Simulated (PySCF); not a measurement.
Gas-phase reaction: CH3CHO (ethanal) + C2H5OH ⇌ CH3COOH + C2H6

Computed with PySCF and rigid-rotor harmonic-oscillator thermochemistry at 1 bar. The comparison is the NASA 1993 polynomial table, which mixes measured and estimated data. S°(298 K) at PBE0/def2-TZVP differs from the NASA 1993 table for C2H5OH (-11 J/mol/K); whether the harmonic model or the table's entry is off was not settled. † marks an energy on the PBE0/def2-TZVP geometry and frequencies; other levels use their own. MP2 and CCSD(T) freeze the core. 6-31G* has spherical d functions here. All species are closed-shell singlets. B3LYP is the form with VWN-RPA correlation. No R ln 2 is added for the mirror-image form of C2H5OH. MP2 isn't extrapolated to the basis-set limit; its ΔH°(298 K) is -131.2 kJ in def2-SVP and -120.0 kJ in def2-TZVPP. CCSD(T) isn't extrapolated to the basis-set limit; its ΔH°(298 K) is -124.0 kJ in def2-SVP and -114.7 kJ in def2-TZVPP. The harmonic model lacks anharmonicity and excited electronic states, which grow with temperature; levels with a mode under 35 cm⁻¹ are left out. Internal rotation in CH3CHO (ethanal), C2H5OH, CH3COOH, C2H6 is treated as a harmonic vibration of one conformer, which makes the entropy rough.

```csv
level,"ΔH°(298 K), kJ",minus table,"ΔG°(1000 K), kJ"
table,-115.0,-,-82.6
B3LYP/def2-TZVP†,-116.8,-1.8,-100.4
CCSD(T)/def2-SVP†,-124.0,-9.0,-107.6
CCSD(T)/def2-TZVPP†,-114.7,0.3,-98.3
HF/6-31G*,-124.5,-9.5,-105.6
M06-2X/def2-TZVP†,-117.6,-2.6,-101.2
MP2/def2-TZVPP†,-120.0,-5.0,-103.6
PBE0/def2-SVP†,-131.0,-16.0,-114.6
PBE0/def2-TZVP,-122.1,-7.1,-105.7
ωB97M-V/def2-TZVP†,-119.7,-4.7,-103.3
```
